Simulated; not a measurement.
Constitutional and geometric isomers with formula C5H8. Isolated molecules, 0 K electronic values unless said otherwise. One relaxed conformer stands for each flexible species; it need not be the lowest. Strings in code marks are SMILES.

Quantity: electronic energy of isomers of C5H8 relative to `C=C/C=C/C` (C–C–C–C torsion 180°), in kcal/mol.

Level 1: BLYP/cc-pVTZ // B3LYP-D3(BJ)/def2-TZVP
Level 2: LDA/cc-pVTZ // B3LYP-D3(BJ)/def2-TZVP
Level 3: r2SCAN/cc-pVTZ // B3LYP-D3(BJ)/def2-TZVP
Level 4: r2SCAN0/cc-pVTZ // B3LYP-D3(BJ)/def2-TZVP

```
species                                                 level 1  level 2  level 3  level 4
------------------------------------------------------  -------  -------  -------  -------
`C=C=C(C)C`                                                11.8     10.8     11.7     11.9
`C[C@]12C[C@H]1C2`                                         35.1     16.9     24.3     21.5
`CC1(C)C=C1`                                               40.5     31.2     35.4     34.0
`C=CCC=C` (C–C–C–C torsion 117°, C–C–C–C torsion 117°)     8.87     9.39     9.06     8.29
`C=C/C=C\C` (C–C–C–C torsion 180°)                         1.55     1.08     1.43     1.41
`CC1=C[C@@H]1C`                                            35.4     27.1     31.2     29.7
`C#CCCC`                                                   19.8     20.0     19.3     18.2
`C=C1C[C@@H]1C`                                            23.9     15.1     19.1     17.7
```
